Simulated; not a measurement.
# Rock-salt RbCl: elastic constant C11 by level of theory

No measured value is used here.

```csv
level (code),value (GPa),cell (Å³/atom)
LDA,[?],32.43
PBE,31.7,37.57
PBEsol,38.8,35.00
HSE06,34.1,36.91
PBE0,34.1,36.84
```

Question: Fill in the missing entries.

Answer: 
- LDA, value (GPa): 53.4

Each level is taken at its own relaxed cell. The program's density-functional and Hartree–Fock values are scalar-relativistic unless marked +SOC, with PAW data made under PBE.
